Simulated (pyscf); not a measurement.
HO–SiH₂–OH + silanol (HO–SiH₃) → HO–SiH₂–O–SiH₂–OH + hydrogen (H₂), a four-centre exchange (singlet surface; H–O, H–Si broken, O–Si, H–H formed). Single points on ωB97X-D3(BJ)/def2-SVP structures (PySCF, gas phase). Energies in kcal/mol from the separated reactants.

Small-basis levels: PySCF, no dispersion term, spherical d functions. 

**Question.** In single points B3LYP/6-31G* puts the saddle at 31.9 kcal/mol and the reaction energy at -26.8 kcal/mol. Should these be trusted to within a few kcal/mol? Compare with ωB97M-D3(BJ)/def2-TZVP.

**Answer.** ωB97M-D3(BJ)/def2-TZVP gives ΔE‡ = 28.9 kcal/mol and ΔE = -26.1 kcal/mol. B3LYP/6-31G* lies 3.0 kcal/mol over it in the barrier and 0.7 kcal/mol under it in the reaction energy, so on this step the two levels agree to within a few kcal/mol, less closely in the barrier than in the reaction energy. ωB97M-D3(BJ)/def2-TZVP has limits of its own. On the reactant side the descent ends in a complex (not fully relaxed), 7.0 kcal/mol under the separated species and 34.9 kcal/mol under the saddle at ωB97X-D3(BJ)/def2-TZVP. One saddle was located; it need not be the lowest between these sides.
